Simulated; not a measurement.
Job for the program: R-B3LYP/def2-TZVPPD on C2H2 (SMILES C#C) with ghost functions, monomers drawn apart or pushed together. Files ending in .json are basis or fitting sets from the Basis Set Exchange.

Input:
```yaml
crystal:
  periodic: [false, false, false]
  atoms:
    - {symbol: C, position_ang: [-0.90170234, -0.13644144, 0.23429831]}
    - {symbol: C, position_ang: [0.23327355, 0.02094879, -0.11132190]}
    - {symbol: H, position_ang: [-1.90938427, -0.27599476, 0.54167998]}
    - {symbol: H, position_ang: [1.24149735, 0.16059771, -0.41688410]}
basis:
  gaussian:
    orbitals: def2-TZVPPD.json
    ghost_atoms:
      - {symbol: H, position_ang: [0.46824221, 0.07972860, 2.71895750]}
      - {symbol: H, position_ang: [0.68577235, 0.11691927, 3.43027070]}
hamiltonian:
  xc: {name: B3LYP}
scf: {lower_state_search: off}
```

Output:

```
WARN dft: RAYON_NUM_THREADS=2 ignored (pool sized by the plan → 2); use --threads N
Functional definition: B3LYP
these checks for a lower state are left out or cut short: stability, starts, cluster_reference, orbital_swaps, neighbouring_geometries, increment
integrals: 0.03 GiB planned
570 factors; their error is unknown
mean field: 0.36 GiB planned
mean field evaluation 1: about -2100.4769 eV, gradient 4.5e1 eV
mean field evaluation 2: about -2099.2323 eV, gradient 4.8e1 eV
mean field evaluation 4: about -2105.2338 eV, gradient 1.6e-1 eV
mean field evaluation 8: about -2105.2301 eV, gradient 3.4e-2 eV
mean field evaluation 16: about -2105.2301 eV, gradient 1.3e-5 eV
mean field -2105.23013305 eV, -77.3657804135 hartree, gradient 7.5e-7 eV, S^2 0.000000; 0 other end points of the search recorded, 0 dependent functions left out
reference -2105.23032686 eV, -77.3657875356 hartree; 7, 7 occupied and 135, 135 virtual orbitals, 570 factors
Total energy: -2105.23032686 eV, -77.3657875356 hartree
Checks for a lower state left out: stability, starts, cluster_reference, orbital_swaps, neighbouring_geometries, increment
```

The calculation finished and met its thresholds.

Cost: around 1.5 core-seconds (rough).
